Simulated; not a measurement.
We consider rock-salt ScN, described by PBEsol (PAW).

Run with plane-wave cutoff 520 eV, 14×14×14 k mesh, Fermi–Dirac smearing 0.01 eV, scalar-relativistic PAW data made under PBE.

Pressure at four volumes; x = ln(V/11.134 Å³). One pressure is withheld.

```json
[
 {"V (Å³/atom)": "10.466", "x": "-0.0619", "P (GPa)": "14.97"},
 {"V (Å³/atom)": "11.134", "x": "0.0000", "P (GPa)": "0.02"},
 {"V (Å³/atom)": "11.579", "x": "0.0392", "P (GPa)": "-7.70"},
 {"V (Å³/atom)": "11.802", "x": "0.0583", "P (GPa)": "?"}
]
```

Task: Pass a parabola P(x) through the three rows shown, estimate the bulk modulus and its pressure derivative near zero pressure, and predict the withheld pressure.

Result: Slopes between the rows: (0.02 − (14.97))/(0.0000 − (-0.0619)) = -241.52 and (-7.70 − (0.02))/(0.0392 − (0.0000)) = -196.94 GPa. Their difference over the span 0.1011 is c = 44.58/0.1011 = 440.9 GPa, so P(x) = 14.97 + (-241.52)(x − (-0.0619)) + 440.9 (x − (-0.0619))(x − (0.0000)). At the middle row B = −dP/dx = −[-241.52 + 440.9 × 0.0619] = 214.2 GPa, and B′ = dB/dP = 2c/B = 4.1. At x = 0.0583 the parabola gives -10.97 GPa; the run gives -11.00 GPa. The Birch–Murnaghan fit to the energies at all volumes has B0 = 213 GPa and B′ = 4.1.

Note: the gap of the solid is closed in this run; this level leaves the solid without a gap, although one is measured.
